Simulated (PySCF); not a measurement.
Gas-phase reaction: C4H8 (1-butene) ⇌ C3H4 (propyne) + CH4

Method: PySCF energies plus ideal-gas RRHO corrections (1 bar). Table values come from the NASA 1993 polynomials. † marks an energy on the PBE0/def2-TZVP geometry and frequencies; other levels use their own. CCSD(T) freezes the core. 6-31G* has spherical d functions here. All species are closed-shell singlets. CCSD(T) isn't extrapolated to the basis-set limit.

```tsv
level	ΔH°(298 K), kJ
table	110.5
CCSD(T)/def2-SVP†	119.9
HF/6-31G*	[?]
M06-2X/def2-TZVP†	[?]
PBE/def2-SVP	131.0
PBE0/def2-SVP†	139.9
PBE0/def2-TZVP	[?]
ωB97M-V/def2-TZVP†	[?]
```

Task: Some entries are withheld; supply them.

Result: 
- HF/6-31G*, ΔH°(298 K), kJ: 104.1
- M06-2X/def2-TZVP†, ΔH°(298 K), kJ: 111.6
- PBE0/def2-TZVP, ΔH°(298 K), kJ: 124.4
- ωB97M-V/def2-TZVP†, ΔH°(298 K), kJ: 116.1
